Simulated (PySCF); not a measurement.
Compound: C4H3ClS.
SMILES: `Clc1cccs1`

Computed with LC-wPBE/6-31G* geometry optimisation, gas phase in PySCF 2.14.0.

Masses are those of the commonest isotopes; rigid-rotor values at the optimised geometry. 

Problem. Give the principal moments of inertia and the rotational constants in MHz.

Solution. Ia = 92.81, Ib = 268.35, Ic = 361.16 u·Å²; 505379 MHz·u·Å²/I gives A = 5445, B = 1883, C = 1399 MHz.

Problem. Classify the top.

Solution. An asymmetric top; Ray's κ = -0.761.

Problem. What does the inertial defect say?

Solution. Planar: Δ = Ic − Ia − Ib = 0.00 u·Å². For a rigid frame Δ = −2 Σ m c², so it vanishes when all atoms lie in the ab plane; here none is more than 0.01 Å from it.

Problem. Give the coordinates in the principal-axis frame, origin at the centre of mass.

Solution. The sense of each axis is arbitrary; atoms in the order of the calculation.
```json
{"atom": "Cl1", "mass (u)": "34.969", "a (Å)": "2.060", "b (Å)": "0.045", "c (Å)": "-0.001"}
{"atom": "C2", "mass (u)": "12.000", "a (Å)": "0.359", "b (Å)": "0.225", "c (Å)": "0.000"}
{"atom": "C3", "mass (u)": "12.000", "a (Å)": "-0.334", "b (Å)": "1.392", "c (Å)": "0.002"}
{"atom": "C4", "mass (u)": "12.000", "a (Å)": "-1.742", "b (Å)": "1.165", "c (Å)": "-0.002"}
{"atom": "C5", "mass (u)": "12.000", "a (Å)": "-2.059", "b (Å)": "-0.155", "c (Å)": "-0.001"}
{"atom": "S6", "mass (u)": "31.972", "a (Å)": "-0.667", "b (Å)": "-1.152", "c (Å)": "0.001"}
{"atom": "H7", "mass (u)": "1.008", "a (Å)": "0.139", "b (Å)": "2.366", "c (Å)": "0.003"}
{"atom": "H8", "mass (u)": "1.008", "a (Å)": "-2.479", "b (Å)": "1.958", "c (Å)": "-0.001"}
{"atom": "H9", "mass (u)": "1.008", "a (Å)": "-3.044", "b (Å)": "-0.602", "c (Å)": "0.000"}
```

Problem. Which types of transition are allowed, and where do some lines up to J = 4 fall?

Solution. The dipole components are |μa| = 1.72 D, |μb| = 0.75 D, |μc| = 0.00 D; the mirror of this Cs structure is the ab plane, so μc vanishes by symmetry and there are no c-type lines. The squared components, which scale the intensities, stand as 1.00 : 0.19 (a : b). Some lines, for components of 0.1 D or more:

| type | branch | J(Ka,Kc) | MHz | lower level (cm⁻¹) |
| --- | --- | --- | --- | --- |
| a | Q | 4(2,2) ← 4(2,3) | 665 | 1.601 |
| a | Q | 3(1,2) ← 3(1,3) | 2901 | 0.735 |
| b | R | 2(0,2) ← 1(1,1) | 2957 | 0.228 |
| b | R | 3(0,3) ← 2(1,2) | 6542 | 0.431 |
| b | R | 2(1,2) ← 1(0,1) | 9643 | 0.109 |
| b | Q | 4(2,2) ← 4(1,3) | 9752 | 1.298 |
| a | R | 3(2,1) ← 2(2,0) | 10029 | 0.838 |
| b | Q | 2(2,0) ← 2(1,1) | 10732 | 0.480 |
| b | R | 3(1,3) ← 2(0,2) | 12218 | 0.327 |
| a | R | 4(2,3) ← 3(2,2) | 13094 | 1.165 |
| a | R | 4(3,1) ← 3(3,0) | 13231 | 1.800 |
| b | Q | 4(3,2) ← 4(2,3) | 19167 | 1.601 |
| b | R | 3(2,2) ← 2(1,1) | 20533 | 0.480 |
| b | R | 4(2,3) ← 3(1,2) | 23084 | 0.831 |
| b | Q | 4(4,0) ← 4(3,1) | 26532 | 2.241 |
| b | R | 4(2,2) ← 3(1,3) | 26650 | 0.735 |

Problem. Estimate the classical rotational partition function at 25 K, 50 K and 500 K.

Solution. Point group Cs, symmetry number σ = 1; q = (√π/σ)·√((kT/h)³/(ABC)), k/h = 20836.6 MHz/K: 5560 at 25 K, 15700 at 50 K, 498000 at 500 K.

Stationary, but not proved a minimum. Zero-point vibration and centrifugal distortion are left out. Quadrupole hyperfine structure (35Cl) is left out.

Run time: the LC-wPBE/6-31G* geometry optimisation behind this (9 atoms in its input) took 65 s on one thread of Arm Neoverse V1, with a peak memory of 0.53 GiB. The host was shared with other jobs.
